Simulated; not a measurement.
**Lattice constants (Å)**

A. ZrB2 (P6/mmm)
B. NbB2 (P6/mmm)

Plane-wave PAW calculations with the program, its default PAW set. Each column's cells are at rest at that level. Cells are local rest points, mostly with their start's symmetry. Distinct lengths of the conventional cell; for sheets those of the run's cell.

| system | PBE | r2SCAN (own geometry) |
|---|---|---|
| A | 3.171, 3.543 | 3.167, 3.552 |
| B | 3.108, 3.330 | ? |

Problem. Fill in the missing entries.

Solution. 
- B, r2SCAN (own geometry): 3.100, 3.327
